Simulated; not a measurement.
in.yaml

```yaml
crystal:
  periodic: [false, false, false]
  atoms:
    - {symbol: B, position_ang: [0.000000, -0.074440, -0.015608]}
    - {symbol: H, position_ang: [0.000000, 0.351782, -0.908052]}
    - {symbol: H, position_ang: [0.000000, 0.446644, 1.075465]}
basis:
  gaussian: {orbitals: "6-31++G**"}
total_charge: -1
magnetization: {spin_polarized: false, initial_magnetization: 2}
correlation: {method: fic_mrcisd_q, electrons: outside_noble_gas}
scf: {lower_state_search: light}
output: {forces: true}
```

```sh
$ dft run in.yaml --threads 1 --pin off --events-out ev --progress --plain --max-ram 2393MiB
```

Task: How does this run end?

Result: Refused. The input was made wrong on purpose (method needs an active space), so the run isn't a sound calculation of what was asked.
```
Error: this correlation method needs an active space: name one as the reference
```

The CCSD(T)/6-31++G** run behind this (3 atoms in its input) lasted 0.03 s of wall time on one thread of Arm Neoverse V2. The host was shared, so the time is rough. The program was a development build.
